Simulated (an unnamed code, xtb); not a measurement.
## Two isomers of C4H5OP

Structure a is `CC1=CP=CO1`, a singlet and structure b is `Pc1ccoc1`, a singlet. Both are isolated molecules in the gas phase, relaxed with r2SCAN-D4/def2-SVP; the shapes shown needn't be the lowest conformers.

a (Å):

| atom | x (Å) | y (Å) | z (Å) |
| --- | --- | --- | --- |
| C | 1.2598 | -0.2062 | 0.7069 |
| C | 0.3177 | 0.3824 | -0.2803 |
| C | -1.0160 | 0.6666 | -0.2030 |
| C | -0.0331 | 1.2292 | -2.3329 |
| O | 0.8718 | 0.6995 | -1.4810 |
| P | -1.6282 | 1.3760 | -1.7219 |
| H | 0.7338 | -0.4326 | 1.6430 |
| H | 1.7069 | -1.1370 | 0.3210 |
| H | 2.0867 | 0.4885 | 0.9276 |
| H | -1.6102 | 0.4729 | 0.6914 |
| H | 0.3883 | 1.4922 | -3.3048 |

b (Å):

```xyz
11

C     0.6051    0.3512   -0.2565
C    -0.6371   -0.3746   -0.3261
C    -1.3165    0.1293   -1.3985
C     0.5684    1.2297   -1.3107
O    -0.5880    1.0995   -2.0063
P     1.9635    0.0313    0.9217
H     2.8600    1.0140    0.4003
H     1.5202    0.8904    1.9794
H    -0.9708   -1.1696    0.3398
H    -2.2838   -0.0888   -1.8457
H     1.2675    1.9763   -1.6817
```

Quicker runs give these differences E(b) − E(a): GFN2-xTB +17.4 kJ/mol; HF/STO-3G +36.2 kJ/mol (at GFN2-xTB geometries); r2SCAN-D4/def2-SVP//GFN2-xTB +49.4 kJ/mol.

Q: Estimate E(b) − E(a) at the level CCSD(T)/def2-SVP + ΔMP2/def2-TZVPP.

A: Calculated at CCSD(T)/def2-SVP + ΔMP2/def2-TZVPP: E(b) − E(a) = +48.1 kJ/mol, so structure a lies lower.

How the difference moves with the method:

```json
{"level": "GFN2-xTB", "geometry": "GFN2-xTB", "E(b) − E(a) (kJ/mol)": "+17.4", "departure from the last row (kJ/mol)": "−30.7", "job, with rough time for the two": "optimisation"}
{"level": "HF/STO-3G", "geometry": "GFN2-xTB", "E(b) − E(a) (kJ/mol)": "+36.2", "departure from the last row (kJ/mol)": "−11.9", "job, with rough time for the two": "single point, 0.82 s"}
{"level": "r2SCAN-D4/def2-SVP//GFN2-xTB", "geometry": "GFN2-xTB", "E(b) − E(a) (kJ/mol)": "+49.4", "departure from the last row (kJ/mol)": "+1.3", "job, with rough time for the two": "single point, 4.6 s"}
{"level": "r2SCAN-D4/def2-SVP", "geometry": "r2SCAN-D4/def2-SVP", "E(b) − E(a) (kJ/mol)": "+45.9", "departure from the last row (kJ/mol)": "−2.2", "job, with rough time for the two": "optimisation, 60 s"}
{"level": "HF/def2-SVP", "geometry": "r2SCAN-D4/def2-SVP", "E(b) − E(a) (kJ/mol)": "+22.1", "departure from the last row (kJ/mol)": "−26.0", "job, with rough time for the two": "part of the CCSD(T) run"}
{"level": "MP2/def2-SVP", "geometry": "r2SCAN-D4/def2-SVP", "E(b) − E(a) (kJ/mol)": "+48.7", "departure from the last row (kJ/mol)": "+0.6", "job, with rough time for the two": "part of the CCSD(T) run"}
{"level": "CCSD(T)/def2-SVP", "geometry": "r2SCAN-D4/def2-SVP", "E(b) − E(a) (kJ/mol)": "+43.8", "departure from the last row (kJ/mol)": "−4.3", "job, with rough time for the two": "single point"}
{"level": "CCSD(T)/def2-SVP + ΔMP2/def2-TZVPP", "geometry": "r2SCAN-D4/def2-SVP", "E(b) − E(a) (kJ/mol)": "+48.1", "departure from the last row (kJ/mol)": "", "job, with rough time for the two": "single point, 59 s"}
```

As drawn, b has 3 C∷C, 2 C∷O, 2 P–H in place of 1 C–C, 1 C=C, 1 C=P, 2 C–O, 2 C–H (∷ is an aromatic bond). Structure a has a 5-membered ring, b a 5-membered ring (with an aromatic ring).

The levels shown agree on the order. The largest departure from CCSD(T)/def2-SVP + ΔMP2/def2-TZVPP is that of GFN2-xTB, 30.7 kJ/mol. The last row adds to CCSD(T) the change of the MP2 difference between the two basis sets, here +4.3 kJ/mol.

With thermal terms from frequencies at re-optimised GFN2-xTB minima (ideal gas, soft modes damped towards free rotors, one conformer each, 298.15 K, 1 atm): on the last row, ΔE + ΔZPE = +37.0, ΔH = +37.0, ΔG = +36.7 kJ/mol.

The correlated steps freeze 10 core orbitals. Run with the unnamed code, xtb 6.7.1; the last row on 2 threads of Intel(R) Xeon(R) Processor @ 2.70GHz on a shared host.
